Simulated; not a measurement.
Born–Oppenheimer molecular dynamics of FH$_{5}$Si (7 atoms, charge 0, multiplicity 1). It starts at the highest image of a converged band. Of that band: Neighbouring images differ by up to 1.4 eV, so the band resolves the path poorly. A vibrational analysis at the climbing image gives 2 clearly imaginary modes (1210i, 116i cm⁻¹): a point of higher order, so a lower path passes nearby.

Method: RKS CAM-B3LYP-D4/def2-SVP.

```
ensemble                      : NVE (velocity Verlet)
time step                     : 0.5 fs
steps asked                   : 200
starting velocities drawn for : 100 K
seed                          : 8157
```

First frame:

```xyz
7
Properties=species:S:1:pos:R:3
Si -0.198 0.000 -0.046
H 0.053 0.000 1.664
H 1.302 0.000 -0.075
H -0.562 1.272 -0.711
H -0.562 -1.272 -0.711
F -1.874 0.000 0.893
H -0.924 0.000 1.627
```

Q: How far do the bonds stretch over the last three quarters of this one trajectory? (Pairs bonded in most of those frames.)

A: 
```csv
bond,mean (Å),spread (Å),shortest,longest
Si1–H2,1.492,0.032,1.44,1.54
Si1–H3,1.493,0.017,1.46,1.52
Si1–H4,1.486,0.004,1.48,1.50
Si1–H5,1.490,0.027,1.45,1.53
F6–H7,0.932,0.027,0.89,0.97
```

Mean temperature of the second half: 1888 K. The conserved energy stayed within 0.15 meV per atom of its start (net change 0.058 meV per atom), so the integration is sound. The kinetic energy rose, since the run started high on the potential surface and went downhill. It ends in pieces (FH + H4Si), so much of that is their flight and rotation, not heat. A run of 0.1 ps of so small a system gives no equilibrium averages. The orbitals stay closed-shell, which can raise the energy where a bond breaks towards radicals; this wasn't checked here.

Time of the run: 4 min on 1 thread of Arm Neoverse V1, with other jobs on the host, peak memory 0.11 GiB.
